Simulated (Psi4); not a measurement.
# SiH2SF (SMILES F[SiH2][S]) at UVV10/6-311++G(2d,2p) (sfX2C, density fitting), part 2 of 2

Psi4 1.11. Earlier steps stand in the parts before.

### 3 The distorted shape, same level

input.json

```json
{
 "schema_name": "qcschema_input",
 "schema_version": 1,
 "molecule": {
  "schema_name": "qcschema_molecule",
  "schema_version": 2,
  "symbols": ["F", "Si", "S", "H", "H"],
  "geometry": [0.3199741, -0.90752396, 3.94503572, 1.09532873, -1.01656116, 1.03315674, -2.16940559, 2.00556634, -2.28845834, 0.88840371, -3.68504342, 0.21018101, 3.6912455, 0.01069396, 0.8181059],
  "molecular_charge": 0,
  "molecular_multiplicity": 2,
  "fix_symmetry": "c1"
 },
 "driver": "energy",
 "model": {
  "method": "vv10",
  "basis": "6-311++G(2d,2p)"
 },
 "keywords": {
  "reference": "uks",
  "scf_type": "df",
  "relativistic": "x2c"
 }
}
```

Command:

```
$ psi4 --qcschema input.json -n 1 --memory 1600MB
```

stdout:

```text
Psi4 1.11 release

Relativistic analytic gradients are not implemented yet, re-routing to finite differences.

   => Loading Basis Set <=

    Name: 6-311++G(2D,2P)
    Role: ORBITAL
    Keyword: BASIS

         ---------------------------------------------------------
                                   SCF
                              UKS Reference
                        1 Threads,   1525 MiB Core
         ---------------------------------------------------------

  ==> Geometry <==

    Molecular point group: c1
    Full point group: C1

    Geometry (in Bohr), charge = 0, multiplicity = 2:

       Center              X                  Y                   Z               Mass
    ------------   -----------------  -----------------  -----------------  -----------------
         F            0.666082307744    -1.089548294198     3.553208716090    18.998403162730
         SI           1.441436937744    -1.198585494198     0.641329736090    27.976926534650
         S           -1.823297382256     1.823542005802    -2.680285343910    31.972071174400
         H            1.234511917744    -3.867067754198    -0.181645993910     1.007825032230
         H            4.037353707744    -0.171330374198     0.426278896090     1.007825032230

  Running in c1 symmetry.

  Rotational constants: A =      0.66434  B =      0.07751  C =      0.07122 [cm^-1]
  Rotational constants: A =  19916.43127  B =   2323.74047  C =   2135.24766 [MHz]
  Nuclear repulsion =  120.484522405608800

  Charge       = 0
  Multiplicity = 2
  Electrons    = 41
  Nalpha       = 21
  Nbeta        = 20

  ==> Algorithm <==

  SCF Algorithm Type is DF.
  DIIS enabled.
  MOM disabled.
  Fractional occupation disabled.
  Guess Type is SAD.
  Energy threshold   = 1.00e-06
  Density threshold  = 1.00e-06
  Integral threshold = 1.00e-12

  ==> Primary Basis <==

  Basis Set: 6-311++G(2D,2P)
    Blend: 6-311++G(2D,2P)
    Number of shells: 53
    Number of basis functions: 117
    Number of Cartesian functions: 123
    Spherical Harmonics?: true
    Max angular momentum: 2

  ==> DFT Potential <==

   => LibXC <=

    Version 7.1.2

   => Composite Functional: VV10 <=

    VV10 GGA Exchange-Correlation Functional

    Deriv               =              1
    GGA                 =           TRUE
    Meta                =          FALSE

    Exchange Hybrid     =          FALSE
    MP2 Hybrid          =          FALSE

   => Exchange Functionals <=

   => Correlation Functionals <=

    1.0000   Perdew, Burke & Ernzerhof

   => LibXC Density Thresholds  <==

    XC_GGA_XC_VV10:  1.00E-15

   => VV10 Non-Local Parameters <=

    VV10 B              =     5.9000E+00
    VV10 C              =     9.3000E-03

   => Molecular Quadrature <=

    Radial Scheme          =       TREUTLER
    Pruning Scheme         =           NONE
    Nuclear Scheme         =       TREUTLER

    Blocking Scheme        =         OCTREE
    BS radius alpha        =              1
    Pruning alpha          =              1
    Radial Points          =             75
    Spherical Points       =            302
    Total Points           =         110079
    Total Blocks           =            895
    Max Points             =            255
    Max Functions          =            107
    Weights Tolerance      =       1.00E-15

   => Loading Basis Set <=

    Name: (6-311++G(2D,2P) AUX)
    Role: JKFIT
    Keyword: DF_BASIS_SCF

   => Loading Basis Set <=

    Name: (6-311++G(2D,2P) AUX)
    Role: DECON
    Keyword: BASIS_RELATIVISTIC

  ==> Integral Setup <==

  DFHelper Memory: AOs need 0.051 GiB; user supplied 0.856 GiB.
  SCF_SUBTYPE=INCORE selected. In-core MEM_DF algorithm will be used.
  Using in-core AOs.

  ==> MemDFJK: Density-Fitted J/K Matrices <==

    J tasked:                   Yes
    K tasked:                    No
    wK tasked:                   No
    Memory [MiB]:               876
    Algorithm:                 Core
    Schwarz Cutoff:           1E-12
    Mask sparsity (%):       7.3197
    Fitting Condition:        1E-10

   => Auxiliary Basis Set <=

  Basis Set: (6-311++G(2D,2P) AUX)
    Blend: AUG-CC-PVTZ-JKFIT
    Number of shells: 142
    Number of basis functions: 488
    Number of Cartesian functions: 601
    Spherical Harmonics?: true
    Max angular momentum: 4

  Cached 100.0% of DFT collocation blocks in 0.262 [GiB].

 OEINTS: Using relativistic (X2C) overlap, kinetic, and potential integrals.
         ------------------------------------------------------------
         Spin-Free X2C Integrals at the One-Electron Level (SFX2C-1e)
         ------------------------------------------------------------

  ==> X2C Options <==

    Computational Basis: 6-311++G(2D,2P)
    X2C Basis: (6-311++G(2D,2P) AUX)
    The X2C Hamiltonian will be computed in the X2C Basis

    Comparing only 117 out of 170 elements of H_Dirac

    The 1-norm of |H_X2C - H_Dirac| is: 306.389543839140

    WARNING: The X2C and Dirac Hamiltonians have substatially different eigenvalues!
             This is probably caused by the recontraction of the basis set.

  Minimum eigenvalue in the overlap matrix is 1.4612403814E-03.
  Reciprocal condition number of the overlap matrix is 2.0080586258E-04.
    Using symmetric orthogonalization.

  ==> Pre-Iterations <==

  SCF Guess: Superposition of Atomic Densities via on-the-fly atomic UHF (no occupation information).

   -------------------------
    Irrep   Nso     Nmo
   -------------------------
     A        117     117
   -------------------------
    Total     117     117
   -------------------------

  ==> Iterations <==

                           Total Energy        Delta E     RMS |[F,P]|

   @DF-UKS iter SAD:  -790.35969880125583   -7.90360e+02   0.00000e+00
   @DF-UKS iter   1:  -790.93128906750610   -5.71590e-01   6.59273e-03 DIIS/ADIIS
   @DF-UKS iter   2:  -790.72050038120688    2.10789e-01   8.91549e-03 DIIS/ADIIS
   @DF-UKS iter   3:  -791.01151033624217   -2.91010e-01   3.10902e-03 DIIS/ADIIS
   @DF-UKS iter   4:  -791.05819089607121   -4.66806e-02   5.15801e-04 DIIS/ADIIS
   @DF-UKS iter   5:  -791.05682703361549    1.36386e-03   6.17366e-04 DIIS/ADIIS
   @DF-UKS iter   6:  -791.06109562885024   -4.26860e-03   8.34820e-05 DIIS
   @DF-UKS iter   7:  -791.06117280708168   -7.71782e-05   1.98588e-05 DIIS
   @DF-UKS iter   8:  -791.06117743319987   -4.62612e-06   5.35170e-06 DIIS
   @DF-UKS iter   9:  -791.06117868961314   -1.25641e-06   3.07596e-06 DIIS
   @DF-UKS iter  10:  -791.06117906370139   -3.74088e-07   1.44118e-06 DIIS
   @DF-UKS iter  11:  -791.06117910274611   -3.90447e-08   2.36766e-07 DIIS
  Energy and wave function converged.

  ==> Post-Iterations <==

   Electrons on quadrature grid:
      Nalpha   =   21.0000208180 ; deviation = 2.082e-05
      Nbeta    =   20.0000225135 ; deviation = 2.251e-05
      Ntotal   =   41.0000433315 ; deviation = 4.333e-05

   @Spin Contamination Metric:   1.079752730E-02
   @S^2 Expected:                7.500000000E-01
   @S^2 Observed:                7.607975273E-01
   @S   Expected:                5.000000000E-01
   @S   Observed:                5.000000000E-01

    Orbital Energies [Eh]
    ---------------------

    Alpha Occupied:

       1A    -88.390733     2A    -65.713270     3A    -24.358921
       4A     -7.737860     5A     -5.716591     6A     -5.708234
       7A     -5.697576     8A     -5.167233     9A     -3.553702
      10A     -3.552323    11A     -3.548576    12A     -1.126625
      13A     -0.620643    14A     -0.533672    15A     -0.435331
      16A     -0.426425    17A     -0.413629    18A     -0.341790
      19A     -0.271499    20A     -0.266499    21A     -0.221365

    Alpha Virtual:

      22A     -0.139183    23A     -0.056710    24A     -0.017179
      25A      0.008308    26A      0.015840    27A      0.024740
      28A      0.025270    29A      0.053490    30A      0.064510
      31A      0.067595    32A      0.072869    33A      0.088572
      34A      0.098415    35A      0.114989    36A      0.178505
      37A      0.182178    38A      0.213597    39A      0.229736
      40A      0.248457    41A      0.268331    42A      0.271516
      43A      0.299083    44A      0.299255    45A      0.311816
      46A      0.323164    47A      0.332741    48A      0.337368
      49A      0.343221    50A      0.346467    51A      0.352446
      52A      0.406342    53A      0.406819    54A      0.446825
      55A      0.466694    56A      0.516832    57A      0.562492
      58A      0.627795    59A      0.639423    60A      0.681174
      61A      0.753457    62A      0.771235    63A      0.869810
      64A      0.943714    65A      1.081268    66A      1.163325
      67A      1.193614    68A      1.219366    69A      1.247150
      70A      1.300276    71A      1.313930    72A      1.493529
      73A      1.558832    74A      1.565213    75A      1.589550
      76A      1.601301    77A      1.612268    78A      1.649609
      79A      1.715487    80A      1.829620    81A      1.942938
      82A      1.947131    83A      2.026533    84A      2.028057
      85A      2.032141    86A      2.054534    87A      2.099417
      88A      2.107665    89A      2.236326    90A      2.557130
      91A      2.707222    92A      2.784970    93A      3.691830
      94A      3.701308    95A      3.764739    96A      3.778317
      97A      3.974491    98A      4.003954    99A      5.428650
     100A      6.115944   101A      6.146654   102A      6.190187
     103A      7.459231   104A      8.852130   105A      8.863607
     106A      8.930955   107A      8.994251   108A      9.231749
     109A     11.035342   110A     11.064083   111A     11.276308
     112A     16.903705   113A     16.924660   114A     16.950456
     115A     64.797036   116A    133.990729   117A    177.358771

    Beta Occupied:

       1A    -88.385918     2A    -65.713512     3A    -24.359117
       4A     -7.733006     5A     -5.704960     6A     -5.703137
       7A     -5.695286     8A     -5.167602     9A     -3.554330
      10A     -3.552709    11A     -3.548789    12A     -1.126983
      13A     -0.583272    14A     -0.533540    15A     -0.435969
      16A     -0.426602    17A     -0.414250    18A     -0.341984
      19A     -0.262146    20A     -0.208589

    Beta Virtual:

      21A     -0.194563    22A     -0.134954    23A     -0.057590
      24A     -0.016137    25A      0.009377    26A      0.015906
      27A      0.027995    28A      0.030426    29A      0.054070
      30A      0.069603    31A      0.074431    32A      0.076001
      33A      0.089443    34A      0.098442    35A      0.122101
      36A      0.181293    37A      0.182145    38A      0.213200
      39A      0.229905    40A      0.249190    41A      0.270837
      42A      0.278246    43A      0.300229    44A      0.310967
      45A      0.312815    46A      0.339589    47A      0.346556
      48A      0.353634    49A      0.354716    50A      0.388735
      51A      0.393809    52A      0.409396    53A      0.431315
      54A      0.450653    55A      0.468557    56A      0.528189
      57A      0.561764    58A      0.628963    59A      0.638139
      60A      0.692320    61A      0.753395    62A      0.774509
      63A      0.868660    64A      0.943183    65A      1.080931
      66A      1.163042    67A      1.192641    68A      1.219089
      69A      1.246797    70A      1.300290    71A      1.313793
      72A      1.493613    73A      1.560519    74A      1.587955
      75A      1.588798    76A      1.616655    77A      1.618577
      78A      1.650792    79A      1.719508    80A      1.829377
      81A      1.944293    82A      1.947349    83A      2.031022
      84A      2.046638    85A      2.054003    86A      2.069832
      87A      2.098305    88A      2.116038    89A      2.241348
      90A      2.556454    91A      2.706591    92A      2.784608
      93A      3.691304    94A      3.700805    95A      3.764171
      96A      3.777823    97A      3.973976    98A      4.003483
      99A      5.427270   100A      6.115307   101A      6.146575
     102A      6.189986   103A      7.476147   104A      8.851476
     105A      8.862815   106A      8.930081   107A      8.994133
     108A      9.231303   109A     11.034091   110A     11.063795
     111A     11.275909   112A     16.929748   113A     16.929867
     114A     16.957381   115A     64.796865   116A    133.990472
     117A    177.362557

    Final Occupation by Irrep:
              A
    DOCC [    20 ]
    SOCC [     1 ]
    NA   [    21 ]
    NB   [    20 ]

  @DF-UKS Final Energy:  -791.06117910274611

   => Energetics <=

    Nuclear Repulsion Energy =            120.4845224056088000
    One-Electron Energy =               -1333.6363590916505473
    Two-Electron Energy =                 480.7266014542854009
    DFT Exchange-Correlation Energy =     -58.8113718265492125
    Empirical Dispersion Energy =           0.0000000000000000
    VV10 Nonlocal Energy =                  0.1754279555595730
    Total Energy =                       -791.0611791027461095

  UHF NO Occupations:
  HONO-2 :   19  A 1.9989125
  HONO-1 :   20  A 1.9958609
  HONO-0 :   21  A 1.0000000
  LUNO+0 :   22  A 0.0041391
  LUNO+1 :   23  A 0.0010875
  LUNO+2 :   24  A 0.0001716
  LUNO+3 :   25  A 0.0000053

Computation Completed

Properties will be evaluated at   0.000000,   0.000000,   0.000000 [a0]

Properties computed using the SCF density matrix

 Multipole Moments:

 ------------------------------------------------------------------------------------
     Multipole            Electronic (a.u.)      Nuclear  (a.u.)        Total (a.u.)
 ------------------------------------------------------------------------------------

 L = 1.  Multiply by 2.5417464519 to convert [e a0] to [Debye]
 Dipole X            :         -1.5119372            2.2739654            0.7620282
 Dipole Y            :          0.8413661           -1.4478576           -0.6064915
 Dipole Z            :          1.8566751           -1.6824379            0.1742372
 Magnitude           :                                                    0.9893824

 ------------------------------------------------------------------------------------

	total time  =         33 seconds =       0.55 minutes

    Psi4 run time: 0:00:32.99
```

The result, in JSON:

```text
{
 "driver": "energy",
 "model": {
  "method": "vv10",
  "basis": "6-311++G(2d,2p)"
 },
 "success": true,
 "return_result": -791.0611791027461,
 "properties": {
  "calcinfo_nbasis": 117,
  "calcinfo_nmo": 117,
  "calcinfo_nalpha": 21,
  "calcinfo_nbeta": 20,
  "calcinfo_natom": 5,
  "nuclear_repulsion_energy": 120.4845224056088,
  "return_energy": -791.0611791027461,
  "scf_one_electron_energy": -1333.6363590916505,
  "scf_two_electron_energy": 480.7266014542854,
  "scf_vv10_energy": 0.175427955559573,
  "scf_xc_energy": -58.81137182654921,
  "scf_dipole_moment": [0.7620282299813939, -0.6064915235459621, 0.174237214226876],
  "scf_total_energy": -791.0611791027461,
  "scf_iterations": 11
 }
}
```

It took 34 s on 1 thread of Intel Xeon 6975P-C (Granite Rapids), shared host; peak memory 0.53 GiB.

### 4 Results

The summary covers parts 1 to 2.

At UVV10/6-311++G(2d,2p) (sfX2C, density fitting):

| quantity | value |
| --- | --- |
| first shape: total energy | -791.12592 Eh |
| first shape: dipole moment | 1.24 D |
| first shape: HOMO energy (highest over α and β) | -6.68 eV |
| first shape: LUMO energy (lowest over α and β) | -6.12 eV |
| first shape: ⟨S²⟩ | 0.753 |
| distorted shape: total energy | -791.06118 Eh |
| distorted shape: dipole moment | 2.51 D |
| distorted shape: HOMO energy (highest over α and β) | -5.68 eV |
| distorted shape: LUMO energy (lowest over α and β) | -5.29 eV |
| distorted shape: ⟨S²⟩ | 0.761 |
| energy change with the Si2–S3 bond stretched from 2.099 to 2.938 Å | 1.762 eV |

With the Si2–S3 bond stretched from 2.099 to 2.938 Å the energy rises by 1.76 eV (41 kcal/mol). The first shape isn't relaxed at this level, so the change isn't measured from a minimum.
